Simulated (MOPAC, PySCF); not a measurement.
C3H6O, SMILES `CCC=O` (C–C–C–O torsion 126°), neutral singlet in the gas phase. 

Z-matrix (Å, degrees):
```
C
H 1 1.0914
H 1 1.0978 2 107.99
C 1 1.4988 2 108.71 3 115.58
O 4 1.1998 1 125.28 2 -2.22
H 4 1.1147 5 120.26 1 -179.61
C 1 1.5239 2 112.18 3 -120.59
H 7 1.0909 1 110.82 2 62.47
H 7 1.0919 8 107.95 1 121.86
H 7 1.0932 8 107.71 9 116.24
```
Charge 0, multiplicity 1.

All levels are single points at this geometry (PBE0-D3(BJ)/def2-TZVP); Pople sets use spherical d functions. Orbital energies aren't observables, and empty levels follow the basis.

PBE/6-31G* in PySCF gives dipole (D) = 2.57.

### Question
Estimate the dipole (D) from each of these levels: TPSSh-D3(BJ)/def2-TZVP in PySCF; HF/6-31G* in PySCF; AM1 in MOPAC; PM3 in MOPAC; PM6 in MOPAC.

### Answer

| level | dipole (D) |
|---|---|
| TPSSh-D3(BJ)/def2-TZVP in PySCF | 2.86 |
| HF/6-31G* in PySCF | 3.15 |
| AM1 in MOPAC | 2.53 |
| PM3 in MOPAC | 2.47 |
| PM6 in MOPAC | 3.24 |
